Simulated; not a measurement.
A first try at a rigid scan of one bond length of AlH5N2, SMILES [NH2][AlH][NH2], using the program's Python interface.

Script `alh5n2_scan.py`:
```python
import dft
import matplotlib.pyplot as plt
import numpy as np

config = {
    'basis': 'def2-SVP',
    'xc': 'R2SCAN0',
}

mol = (
    dft.Crystal.molecule()
    .atom('N', [-0.7554, 0.5054, -1.2975])
    .atom('Al', [0.1521, 0.4511, 0.3392])
    .atom('N', [0.6553, -1.2421, 1.0228])
    .atom('H', [-1.6346, 0.0609, -1.1652])
    .atom('H', [-1.0312, 1.5497, -1.4848])
    .atom('H', [0.5117, 1.8072, 1.1349])
    .atom('H', [0.4235, -1.96, 0.341])
    .atom('H', [1.7707, -1.2293, 1.0539])
)

symbols = [site.symbol for site in mol.cartesian_sites]
start = np.array([site.position_ang for site in mol.cartesian_sites])
axis = (start[3] - start[0]) / np.linalg.norm(start[3] - start[0])
moving = [3]
lengths, energies = [0.875, 0.914, 0.954, 0.994, 1.034, 1.074, 1.113, 1.173], []
for length in lengths:
    xyz = start.copy()
    xyz[moving] += (length - np.linalg.norm(start[3] - start[0])) * axis
    point = dft.Crystal.molecule()
    for symbol, place in zip(symbols, xyz):
        point = point.atom(symbol, place.tolist())
    base = (
        point.calculation()
        .basis(gaussian=config['basis'])
        .functional(config['xc'])
    )
    rep = base.run(cores=2, threads=1).report
    energies.append(rep['free_energy_ev'])
    print(f'r = {length:6.3f} A  E = {energies[-1]:.5f} eV  <S^2> = {abs(rep["mean_field"]["state"]["spin_squared"]):.3f}')

fit = np.polynomial.Polynomial.fit(lengths, np.array(energies) - min(energies), 4).convert()
roots = [r.real for r in fit.deriv().roots() if abs(r.imag) < 1e-9 and fit.deriv(2)(r.real) > 0]
r_e = min(roots, key=lambda r: abs(r - lengths[int(np.argmin(energies))]))
print(f'minimum of the fit at {r_e:.4f} A, force constant {fit.deriv(2)(r_e):.2f} eV/A^2')
plt.figure(figsize=(4.5, 3))
plt.plot(lengths, np.array(energies) - min(energies), 'o-')
plt.xlabel('bond length (A)')
plt.ylabel('E - E(min) (eV)')
plt.tight_layout()
plt.savefig('scan.png', dpi=100)
```

Running `python alh5n2_scan.py` prints:
```text
Traceback (most recent call last):
  File "alh5n2_scan.py", line 38, in <module>
    rep = base.run(cores=2, threads=1).report
          ~~~~~~~~^^^^^^^^^^^^^^^^^^^^
TypeError: Calculation.run() got an unexpected keyword argument 'cores'
```

Find the fault and give the corrected script.

The fault: run() has no such keyword. The change:

```diff
--- before
+++ after
@@ -37,3 +37,3 @@
     )
-    rep = base.run(cores=2, threads=1).report
+    rep = base.run(threads=1).report
     energies.append(rep['free_energy_ev'])
```

After the fix:

```console
$ python alh5n2_scan.py
r =  0.875 A  E = -9651.17996 eV  <S^2> = 0.000
r =  0.914 A  E = -9651.51259 eV  <S^2> = 0.000
r =  0.954 A  E = -9651.71747 eV  <S^2> = 0.000
r =  0.994 A  E = -9651.81419 eV  <S^2> = 0.000
r =  1.034 A  E = -9651.82661 eV  <S^2> = 0.000
r =  1.074 A  E = -9651.77370 eV  <S^2> = 0.000
r =  1.113 A  E = -9651.67362 eV  <S^2> = 0.000
r =  1.173 A  E = -9651.45132 eV  <S^2> = 0.000
minimum of the fit at 1.0202 A, force constant 44.35 eV/A^2
```

Reading the output:
- Total energies depend on the basis set; only differences at equal settings carry meaning.
- The rest of the molecule is held rigid at a force-field or estimated start geometry, and the basis set is modest; single-reference methods fail as a bond breaks.
- The orbitals are restricted, so S² is zero by construction.
- Hardware and time: 23 s on 1 thread of Arm Neoverse V2, with other jobs on the host, peak memory 0.25 GiB.
